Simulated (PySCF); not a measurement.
Trends in electronic spectra. Method: TDDFT CAM-B3LYP/def2-SVPD, vertical, gas phase, core orbitals frozen in the response in PySCF. Geometries: PBE0-D3(BJ)/def2-SVP; one conformer of each isolated species. Triplets are in the Tamm–Dancoff approximation. 'Strongest' means the level of largest summed f among the lowest 10 singlets; it needn't be the same kind of state in each.

Question: Rank by computed HOMO energy, highest first.
A. `C[C@H](O)C(F)(F)F`
B. `C[C@@H]1C[SiH2]N[SiH2]1`
C. `c1(occc1)OC(C)=O`
D. `CP(C)P(C)C`
E. `C1C(C1)N[SiH2][SiH3]`
F. `CN[SiH2]/C=C/[SiH3]`
G. `CN[SiH]1C[SiH2]C1`
H. `ClBCl`

Answer: D (-7.15 eV), C (-7.73 eV), G (-8.02 eV), F (-8.14 eV), E (-8.29 eV), B (-8.57 eV), A (-10.33 eV), H (-10.75 eV).

```csv
SMILES,HOMO (eV),first f ≥ 0.01 (nm),S1 (eV),T1 (eV),f (strongest),S1 mainly
CP(C)P(C)C,-7.15,226,5.49,4.20,0.26,H→L (92%)
CC(=O)Oc1ccco1,-7.73,222,5.58,3.91,0.31,H→L (96%)
CN[SiH]1C[SiH2]C1,-8.02,179,6.01,5.77,0.04,H→L+1 (42%)
CN[SiH2]/C=C/[SiH3],-8.14,197,5.42,4.05,0.45,H→L (83%)
[SiH3][SiH2]NC1CC1,-8.29,174,6.06,5.73,0.05,H→L (90%)
C[C@@H]1C[SiH2]N[SiH2]1,-8.57,181,6.26,5.94,0.05,H→L (94%)
C[C@H](O)C(F)(F)F,-10.33,138,7.75,7.40,0.05,H→L (84%)
ClBCl,-10.75,176,5.85,5.44,0.16,H→L (99%)
```

H and L stand for HOMO and LUMO.

- `CP(C)P(C)C`: Löwdin shares by element: HOMO phosphorus 75%, carbon 10% or more (atoms not listed hold the other 15%); LUMO phosphorus 47%, carbon 14% or more (atoms not listed hold the other 39%).
- `CC(=O)Oc1ccco1`: Löwdin shares by element: HOMO carbon 76% or more (atoms not listed hold the other 24%); LUMO carbon 36% or more, oxygen 30% or more (atoms not listed hold the other 34%).
- `CN[SiH]1C[SiH2]C1`: Löwdin shares by element: HOMO nitrogen 46%, silicon 11% or more, carbon 9% or more, hydrogen 8% or more (atoms not listed hold the other 26%); LUMO silicon 27%, carbon 20% or more (atoms not listed hold the other 54%).
- `CN[SiH2]/C=C/[SiH3]`: Löwdin shares by element: HOMO nitrogen 55%, carbon 12% or more, silicon 10% or more, hydrogen 6% or more (atoms not listed hold the other 17%); LUMO carbon 61% or more, silicon 18% (atoms not listed hold the other 21%).
- `[SiH3][SiH2]NC1CC1`: Löwdin shares by element: HOMO nitrogen 50%, silicon 10% or more, carbon 9% or more, hydrogen 6% or more (atoms not listed hold the other 25%); LUMO silicon 45%, hydrogen 9% or more, nitrogen 6% (atoms not listed hold the other 40%).
- `C[C@@H]1C[SiH2]N[SiH2]1`: Löwdin shares by element: HOMO nitrogen 49%, silicon 22%, hydrogen 7% or more (atoms not listed hold the other 22%); LUMO silicon 40%, hydrogen 15% or more, nitrogen 9% (atoms not listed hold the other 36%).
- `C[C@H](O)C(F)(F)F`: Löwdin shares by element: HOMO oxygen 59%, carbon 21% or more, hydrogen 7% or more; LUMO oxygen 23%, hydrogen 23% or more, carbon 13% or more (atoms not listed hold the other 41%).
- `ClBCl`: Löwdin shares by element: HOMO chlorine 68%, boron 19%, hydrogen 13%; LUMO boron 52%, chlorine 40%, hydrogen 9%.

Run times: 8 timed runs behind this (TDDFT CAM-B3LYP/def2-SVPD; inputs of 4 to 18 atoms) took 8.4 s to 2.4 min of wall time each (median 1.7 min), on one thread of AMD EPYC 9R45 or Arm Neoverse V1 (where recorded). Some hosts were shared, so the times are rough.
